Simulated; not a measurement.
**The cluster AsS3 (doublet): reading failed and doubtful runs**

Aim: try 2 inputs for the cluster AsS3 (doublet) as typed, read how each ends, and find what has to change.

Method: the settings change from run to run; program: unnamed code, Gaussian basis.

### 1 The molecule

The geometry comes from an earlier relaxation with B3LYP-D4/def2-SVP; it is a stationary point.

4 atoms, charge 0, spin multiplicity 2.

Atoms are counted from 1 here; the program's logs count them from 0.

Bond lengths: As1–S2 2.573 Å, As1–S3 2.033 Å, As1–S4 2.572 Å, S2–S4 2.011 Å. Angles: S2–As1–S3 110.4°, S2–As1–S4 46.0°, S3–As1–S4 110.3°, As1–S2–S4 67.0°, As1–S4–S2 67.0°.

### 2 Input 1

File in.yaml:

```yaml
crystal:
  periodic: [false, false, false]
  atoms:
    - {symbol: As, position_ang: [-0.755560, -0.263954, -0.284268]}
    - {symbol: S, position_ang: [0.718464, 1.590946, 0.597054]}
    - {symbol: S, position_ang: [-1.307731, -1.996086, 0.684555]}
    - {symbol: S, position_ang: [1.682844, 0.228871, -0.879643]}
basis:
  gaussian: {orbitals: LANL2DZ}
magnetization: {spin_polarized: true, initial_magnetization: 1}
hamiltonian: {xc: {name: PBE}}
correlation: {method: rpa}
scf: {omitted_lower_state_checks: [starts]}
```

Command:

```
$ dft run in.yaml --threads 4 --pin off --events-out ev --progress --plain --max-ram 3916MiB
```

Output:

```text
Error: <dir> can't be read: No such file or directory (os error 2)
```

Run time: 0.05 s. Hardware: 4 threads of Arm Neoverse V1, shared host.

Diagnosis: The program refused the input before any cycle. The line that matters: «<dir> can't be read: No such file or directory (os error 2)» No basis of that name is known. Fix: name a listed orbital basis. Its coordinates are also moved off the relaxed structure.

### 3 Input 2

File in.yaml:

```yaml
crystal:
  periodic: [true, true, true]
  atoms:
    - {symbol: As, position_ang: [-0.996444, -0.131461, -0.441688]}
    - {symbol: S, position_ang: [0.668795, 1.511097, 0.630755]}
    - {symbol: S, position_ang: [-1.147331, -1.820218, 0.679507]}
    - {symbol: S, position_ang: [1.474980, 0.440582, -0.868574]}
basis:
  gaussian: {orbitals: def2-mTZVP}
magnetization: {spin_polarized: true, initial_magnetization: 1}
hamiltonian: {xc: {name: CAM-B3LYP}, dispersion: d3bjatm}
scf: {lower_state_search: light}
output: {forces: true}
```

Same command.

Output:

```text
Error: YAML parse error: error: line 2 column 3: crystal: missing field `lattice` (a structure is typed as `lattice` and `atoms`, a molecule's as `atoms` in Å alone, or read from a run's directory, `checkpoint`)
 --> <input>:2:3
  |
1 | crystal:
2 |   periodic: [true, true, true]
  |   ^ crystal: missing field `lattice` (a structure is typed as `lattice` and `atoms`, a molecule's as `atoms` in Å alone, or read from a run's directory, `checkpoint`)
3 |   atoms:
4 |     - {symbol: As, position_ang: [-0.996444, -0.131461, -0.441688]}
  |
```

Run time: 0.05 s. Hardware: 4 threads of Arm Neoverse V1, shared host.

Diagnosis: Refused before any calculation. The molecule is marked periodic without a cell. Fix: set periodic to false, or give a lattice.

### 4 Summary

```tsv
input	level	ended	cause	time
1	RPA/LANL2DZ	refused	no basis of that name is known	0.05 s
2	CAM-B3LYP/def2-mTZVP	refused	the molecule is marked periodic without a cell	0.05 s
```

In words: 2 refused. A refusal costs next to no computing time.
